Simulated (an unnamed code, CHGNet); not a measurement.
**Chalcopyrite AgInSe2: lattice constant a by level of theory**

No measured value is used here.

```tsv
level (code)	value (Å)
CHGNet-r²SCAN	6.172
LDA (unnamed code)	5.983
PBE (unnamed code)	6.194
PBEsol (unnamed code)	6.062
PBE-D3(BJ) (unnamed code)	6.114
r²SCAN (unnamed code)	6.153
HSE06 (unnamed code)	6.163
```

CHGNet-r²SCAN, PBE, PBE-D3(BJ), HSE06: the relaxation could not lower the start's symmetry, so the cell can be a saddle point above a distorted one. Cutoffs and k meshes differ between the levels. The unnamed code's density-functional and Hartree–Fock values are scalar-relativistic unless marked +SOC, with PAW data made under PBE.

Machine-learned potentials (CHGNet-r²SCAN) are trained on DFT data: a solid inside that data is no test of them.

The unnamed code is a program for electronic structure.
